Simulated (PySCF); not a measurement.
Trends in electronic spectra. Computed, not measured: PySCF 2.14.0, density-fitted response routines, TDDFT CAM-B3LYP/def2-SVPD, vertical, gas phase, core orbitals frozen in the response. Geometries: PBE0-D3(BJ)/def2-SVP; one conformer of each isolated species. Triplets are in the Tamm–Dancoff approximation. Relativistic effects are left out although some hold elements past zinc.

Task: Rank by computed lowest singlet excitation energy, highest first.
A. `C[NH2]->[Ga]([Cl])([Cl])[Cl]` (CH5Cl3GaN)
B. `CB` (CH5B)
C. `SCC1=CC=CC=C1` (C7H8S)
D. `OCC1CC1` (C4H8O)

Result: D (7.16 eV), A (6.79 eV), B (5.83 eV), C (5.34 eV).

```csv
SMILES,S1 (eV),HOMO (eV),first f ≥ 0.01 (nm),T1 (eV),LUMO (eV),S1 mainly
OCC1CC1,7.16,-9.32,149,6.85,1.33,H→L (79%)
C[NH2]->[Ga]([Cl])([Cl])[Cl],6.79,-10.03,175,6.45,-0.13,H→L (69%)
BC,5.83,-10.45,143,5.16,-0.09,H→L (98%)
SCc1ccccc1,5.34,-8.05,217,3.99,0.45,H→L+1 (37%)
```

H and L stand for HOMO and LUMO.


Timing: 4 timed runs behind this (TDDFT CAM-B3LYP/def2-SVPD; inputs of 7 to 16 atoms) needed 9.5 s to 4.9 min of wall time each, on one thread of Arm Neoverse V1 or Intel Xeon at 2.5 GHz (where recorded). Some hosts were shared, so the times are rough.
